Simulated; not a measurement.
in.yaml

```yaml
crystal:
  periodic: [false, false, false]
  atoms:
    - {symbol: Si, position_ang: [0.003444, 0.004312, 0.537298]}
    - {symbol: C, position_ang: [0.002611, -0.011830, -1.172635]}
    - {symbol: H, position_ang: [0.050575, 1.291936, 1.281270]}
    - {symbol: H, position_ang: [-0.052202, -1.259791, 1.311073]}
    - {symbol: H, position_ang: [-0.094586, 0.918315, -1.813854]}
    - {symbol: H, position_ang: [-0.030876, -0.929644, -1.776669]}
basis:
  gaussian: {orbitals: cc-pVDZ}
magnetization: {spin_polarized: true, initial_magnetization: 0}
correlation: {method: mp2, electrons: all}
accuracy: high
symmetry: c1
output: {forces: true}
```

```sh
$ dft run in.yaml --threads 1 --pin off --events-out ev --progress --plain --max-ram 2393MiB
```

Task: One thing in this input was set wrong on purpose, beside settings that are merely unusual. What is the gravest fault, and what does the program do?

Result: Unknown input key. How the run ends: refused.
```
Error: YAML parse error: error: line 15 column 1: unknown field `symmetry`, expected one of crystal, accuracy, basis, kpoints, hamiltonian, magnetization, projection, total_charge, correlation, batch, efield, external_charges, scf, relax, neb, saddle, md, ramp, phonons, dielectric, real_time, elastic, magnetic_configurations, gw, evaluate, workflow, output, checkpoint, execution
  --> <input>:15:1
   |
13 | correlation: {method: mp2, electrons: all}
14 | accuracy: high
15 | symmetry: c1
   | ^ unknown field `symmetry`, expected one of crystal, accuracy, basis, kpoints, hamiltonian, magnetization, projection, total_charge, correlation, batch, efield, external_charges, scf, relax, neb, saddle, md, ramp, phonons, dielectric, real_time, elastic, magnetic_configurations, gw, evaluate, workflow, output, checkpoint, execution
16 | output: {forces: true}
   |
```

The MP2/cc-pVDZ run behind this (6 atoms in its input) lasted 0.03 s of wall time on one thread of Arm Neoverse V1. The host was shared with other jobs. The program was a development build.
